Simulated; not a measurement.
Geometry optimisation, RKS B3LYP/def2-SVP.

Input file:

```yaml
crystal:
  periodic: [false, false, false]
  atoms:
    - { symbol: "N", position_ang: [0.0031, -0.0093, -1.664] }
    - { symbol: H, position_ang: [0.9047, -0.1326, -2.1096] }
    - { symbol: H, position_ang: [-0.5833, -0.7886, -1.9416] }
    - { symbol: H, position_ang: [-0.412, 0.8323, -2.0473] }
    - { symbol: F, position_ang: [0.1272, 1.215, 2.0636] }
    - { symbol: C, position_ang: [0.0659, -0.0065, 1.4977] }
    - { symbol: F, position_ang: [-1.0208, -0.6343, 2.0034] }
    - { symbol: H, position_ang: [-0.0463, 0.0944, 0.4037] }
    - { symbol: H, position_ang: [0.9614, -0.5704, 1.7941] }
basis:
  gaussian: { orbitals: def2-SVP }
hamiltonian:
  xc: b3lyp
relax:
  f_tol: 0.02
  max_steps: 40
scf:
  lower_state_search: "off"
```

Run as:

```bash
$ dft run input.yaml --threads 1 --pin off --max-ram 2048MiB --backend cpu --events-out ev --progress --plain --runs-dir out
```

Where does it end, and by what steps?

The run converged. After 6 steps the energy has fallen by 0.059 eV; H2 moved furthest, 0.29 Å.

```json
{"step": "0", "energy less start (eV)": "0.0000", "largest force component (eV/Å)": "0.625", "accepted": "yes"}
{"step": "1", "energy less start (eV)": "-0.0534", "largest force component (eV/Å)": "0.267", "accepted": "yes"}
{"step": "2", "energy less start (eV)": "-0.0562", "largest force component (eV/Å)": "0.095", "accepted": "yes"}
{"step": "3", "energy less start (eV)": "-0.0576", "largest force component (eV/Å)": "0.059", "accepted": "yes"}
{"step": "4", "energy less start (eV)": "-0.0583", "largest force component (eV/Å)": "0.076", "accepted": "yes"}
{"step": "5", "energy less start (eV)": "-0.0585", "largest force component (eV/Å)": "0.043", "accepted": "yes"}
{"step": "6", "energy less start (eV)": "-0.0587", "largest force component (eV/Å)": "0.009", "accepted": "yes"}
```

```xyz
9
Properties=species:S:1:pos:R:3
N 0.023 -0.037 -1.815
H 0.859 -0.115 -2.397
H -0.617 -0.765 -2.140
H -0.414 0.851 -2.070
F 0.088 1.264 2.099
C 0.078 -0.015 1.641
F -1.052 -0.627 2.084
H 0.083 -0.010 0.536
H 0.952 -0.545 2.064
```

The run took 10 s on 1 thread of AMD EPYC 7B13 (Zen 3), on a shared host, peak memory 0.14 GiB.
